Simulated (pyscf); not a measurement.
O=Si(Cl)–Cl + hydrogen (H₂) → HO–SiH(Cl)–Cl (addition across a multiple bond or ene-type step; singlet surface; H–H broken, H–O, H–Si formed). Optimised with ωB97X-D3(BJ)/def2-SVP in PySCF. Rate constants from transition-state theory at the high-pressure limit, ωB97M-D3(BJ)/def2-TZVP energies (ideal gas, 1 atm, RRHO with modes under 100 cm⁻¹ raised to 100, one conformer, R ln 2 for chiral ones without a mode under 150 cm⁻¹; no tunnelling), k in cm³ molecule⁻¹ s⁻¹.

| T (K) | 1000/T | log10 k |
|---|---|---|
| 298 | 3.354 | -24.38 |
| 600 | 1.667 | -18.13 |
| 900 | 1.111 | ? |
| 1200 | 0.833 | -14.87 |

### Question
Fit an Arrhenius line to the three values, give the activation energy, and predict k at 900 K.

### Answer
Least squares gives log10 k = -11.78 − 3.76 × 1000/T, so Ea = 3.76 × ln 10 × 1.987 = 17.2 kcal/mol, against an electronic barrier of 14.6. At 900 K the line gives -15.96; the computed value is -16.00 (ΔG‡ = 42.7 kcal/mol), close to the line. This is the saddle that the search found; another between the same sides may lie lower.
